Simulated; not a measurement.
1T (CdI2-type) TaS2 (undistorted form, which takes a superstructure on cooling), treated with r²SCAN-D4 (PAW).

Output (set-up and result lines):

```
Crystal: 3 atoms, lattice volume = 59.309 Å³
Basis set: ecut = 560 eV, 1787 PW (Γ), exchange–correlation on 81×81×144 points (27 copies of the dense FFT grid, shifted against one another)
Bands: 17, of which v1, the nominal top of the filled ones, is band 13 counted from 1 (12 counted from 0)
Symmetry: 12 space group operations
Space group: P-3m1 (ITA 164), of the structure as read, at distance tolerance 3.9e-5 Å
k-points: 330 of 3240
Functional: x = r2scan, c = r2scan; τ floored in thin density (d = 2e-4 eV/Å³)
SCF iter   1: F=—  HF=-11759.794124 eV  |F-HF|=—  |Δ(HF+E_count)|=         —  Δρ=5.29e-3  dr2=1.86e-2  dr2_τ=4.17e-2
SCF iter   2: F=—  HF=-11759.830635 eV  |F-HF|=—  |Δ(HF+E_count)|=   3.65e-2  Δρ=2.45e-3  dr2=4.69e-3  dr2_τ=1.41e-4
  ...
SCF iter   7: F=—  HF=-11759.830074 eV  |F-HF|=—  |Δ(HF+E_count)|=   1.57e-6  Δρ=2.71e-6  dr2=8.95e-9  dr2_τ=3.61e-10
SCF iter   8: F=-11759.830074 eV  HF=-11759.830074 eV  |F-HF|=4.73e-11  |Δ(HF+E_count)|=   3.85e-9  Δρ=3.66e-7  dr2=1.10e-10  dr2_τ=7.16e-12
SCF 1 converged in 8 iterations: F = -11759.830074 eV  dr2 = 1.10e-10
SCF converged after 8 iterations
Free energy (F): -11759.830074 eV
Internal energy: -11759.817588 eV  (E = F + TS)
E sigma→0 (E₀):  -11759.823831 eV
Fermi energy:    10.086571 eV
--- Forces (eV/Å), atoms counted from 1 ---
  atom   1  Ta    -0.00000000    -0.00000000     0.00000000
  atom   2  S      0.00000000     0.00000000    -0.00000832
  atom   3  S     -0.00000000    -0.00000000     0.00000832
--- Stress (GPa, compression-positive) ---
        0.002052      -0.000000       0.000000
       -0.000000       0.002052      -0.000000
        0.000000      -0.000000       0.006263
  P = ⅓ Tr σ = 0.0035 GPa (0.035 kbar)
```

Write an input file that could have produced this run (the log leaves some choices open).

One answer among several that fit: 
Input:
```yaml
crystal:
  lattice:
    - [3.3714058982, 0.0, 0.0]
    - [-1.6857029491, 2.9197231543, 0.0]
    - [0.0, 0.0, 6.0251400893]
  atoms:
    - { symbol: Ta, position: [0.0, 0.0, 0.0] }
    - { symbol: S, position: [0.3333333333, 0.6666666667, 0.2516140382] }
    - { symbol: S, position: [0.6666666667, 0.3333333333, 0.7483859618] }
basis:
  ecutwfc: 560
  ecutrho_ratio: 4
  xc_grid: 3
kpoints:
  mp_grid: { grid: [18, 18, 10] }
hamiltonian:
  xc: r2scan
  dispersion: d4
  pseudopotentials: { kind: paw }
scf:
  occupations: { method: fermi_dirac, width: 0.05 }
  convergence: { dr2_threshold: 0.0000000003 }
output:
  forces: true
  stress: true
  eigenvalues: true
```

The PAW data were made under PBE.

The result took about 40 core-seconds (a rough figure).
